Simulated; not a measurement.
A run for the program: U-CCSD(T)/cc-pVDZ on H2O2 (SMILES OO), a point of a bond scan (R = 2.176 Å).

Input:
```yaml
crystal:
  periodic: [false, false, false]
  atoms:
    - {symbol: O, position_ang: [-0.61557604, -0.05788777, 0.38316321]}
    - {symbol: O, position_ang: [1.23122691, -0.05249268, -0.76699557]}
    - {symbol: H, position_ang: [-1.19250173, 0.44901154, -0.20607379]}
    - {symbol: H, position_ang: [1.80770357, 0.45021733, -0.17374374]}
basis:
  gaussian:
    orbitals: cc-pVDZ
correlation: {method: ccsd_t, electrons: outside_noble_gas}
scf: {omitted_lower_state_checks: [cluster_reference]}
magnetization: {spin_polarized: true, initial_magnetization: 0}
```

Program output:

```
WARN dft: RAYON_NUM_THREADS=1 ignored (pool sized by the plan → 1); use --threads N
Functional definition: HF
these checks for a lower state are left out or cut short: cluster_reference
integrals: 0.01 GiB planned
351 factors; integrals over basis functions are off by at most 7.8e-4 eV
mean field: 0.07 GiB planned
mean field evaluation 1: about -4098.2868 eV, gradient 1.4e1 eV
mean field evaluation 2: about -4098.3162 eV, gradient 1.4e1 eV
mean field evaluation 4: about -4099.2391 eV, gradient 1.3e0 eV
mean field evaluation 8: about -4099.2524 eV, gradient 2.6e-3 eV
mean field evaluation 16: about -4099.3242 eV, gradient 6.7e-1 eV
mean field evaluation 32: about -4099.3239 eV, gradient 2.0e0 eV
mean field evaluation 64: about -4099.2478 eV, gradient 7.5e-1 eV
mean field evaluation 96: about -4102.9147 eV, gradient 4.0e0 eV
mean field evaluation 128: about -4103.1475 eV, gradient 1.4e0 eV
mean field evaluation 160: about -4103.1484 eV, gradient 1.6e-1 eV
mean field -4103.15544253 eV, -150.7881812943 hartree, gradient 1.5e-6 eV, S^2 0.956936; 16 other end points of the search recorded, 0 dependent functions left out
2 core orbitals not correlated
reference -4103.15544253 eV, -150.7881812943 hartree; 7, 7 occupied and 29, 29 virtual orbitals, 351 factors
second order -8.25445081 eV of doubles, -0.00000000 eV of singles
coupled cluster: 0.08 GiB planned
cycle   1  -8.82360370 eV  change   -5.7e-1 eV  update   5.1e-2
cycle   2  -9.02854336 eV  change   -2.0e-1 eV  update   2.0e-2
cycle   3  -9.07299781 eV  change   -4.4e-2 eV  update   1.4e-2
cycle   4  -9.08156921 eV  change   -8.6e-3 eV  update   9.8e-3
cycle   5  -9.09224610 eV  change   -1.1e-2 eV  update   7.3e-3
cycle   6  -9.10725178 eV  change   -1.5e-2 eV  update   5.3e-3
cycle   7  -9.11846884 eV  change   -1.1e-2 eV  update   3.4e-3
cycle   8  -9.12155467 eV  change   -3.1e-3 eV  update   1.8e-3
cycle   9  -9.12285275 eV  change   -1.3e-3 eV  update   1.3e-3
cycle  10  -9.12386125 eV  change   -1.0e-3 eV  update   9.7e-4
cycle  11  -9.12420490 eV  change   -3.4e-4 eV  update   7.7e-4
cycle  12  -9.12409476 eV  change    1.1e-4 eV  update   6.6e-4
cycle  13  -9.12411235 eV  change   -1.8e-5 eV  update   6.0e-4
cycle  14  -9.12417512 eV  change   -6.3e-5 eV  update   5.3e-4
cycle  15  -9.12471201 eV  change   -5.4e-4 eV  update   3.8e-4
cycle  16  -9.12486925 eV  change   -1.6e-4 eV  update   2.6e-4
cycle  17  -9.12484586 eV  change    2.3e-5 eV  update   2.0e-4
cycle  18  -9.12473257 eV  change    1.1e-4 eV  update   1.6e-4
cycle  19  -9.12470996 eV  change    2.3e-5 eV  update   1.2e-4
cycle  20  -9.12473693 eV  change   -2.7e-5 eV  update   6.8e-5
cycle  21  -9.12472775 eV  change    9.2e-6 eV  update   4.6e-5
cycle  22  -9.12468036 eV  change    4.7e-5 eV  update   3.3e-5
cycle  23  -9.12464716 eV  change    3.3e-5 eV  update   2.0e-5
cycle  24  -9.12463063 eV  change    1.7e-5 eV  update   1.3e-5
cycle  25  -9.12462381 eV  change    6.8e-6 eV  update   8.8e-6
cycle  26  -9.12461721 eV  change    6.6e-6 eV  update   6.9e-6
cycle  27  -9.12460630 eV  change    1.1e-5 eV  update   5.7e-6
cycle  28  -9.12459735 eV  change    8.9e-6 eV  update   4.5e-6
cycle  29  -9.12459209 eV  change    5.3e-6 eV  update   3.5e-6
coupled cluster: 0.08 GiB planned
perturbative correction -0.15963290 eV, -0.0058664008 hartree
WARN: the results are in doubt because among natural orbitals the method converges to other amplitudes
Total energy: -4112.43966752 eV, -151.1293702696 hartree
In doubt: among natural orbitals the method converges to other amplitudes
Checks for a lower state left out: cluster_reference
```

The run converged. Its determinant has ⟨S²⟩ = 0.96, a mixture of spin states.

Warnings raised: other amplitudes.

Cost: about 4 core-seconds (a rough figure).
